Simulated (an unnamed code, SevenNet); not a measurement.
How the bulk modulus of chalcopyrite AgAlS2 moves with the method

No measured value is used here.

```csv
level (code),value (GPa),cell (Å³/atom)
SevenNet-l3i5,64.7,21.72
LDA (unnamed code),?,20.06
PBE (unnamed code),63.7,21.66
PBEsol (unnamed code),74.7,20.68
r²SCAN (unnamed code),70.3,21.23
```

**Question.** What belongs in the gaps?

**Answer.** 
- LDA (unnamed code), value (GPa): 82.6

LDA, PBE, PBEsol, r²SCAN: the bulk modulus is −V dP/dV from two relaxed cells at ±2 % in volume. Each level is taken at its own relaxed cell. Cutoffs differ between the levels. The unnamed code's density-functional and Hartree–Fock values are scalar-relativistic unless marked +SOC, with PAW data made under PBE.

Machine-learned potentials (SevenNet-l3i5) are trained on DFT data: a solid inside that data is no test of them.
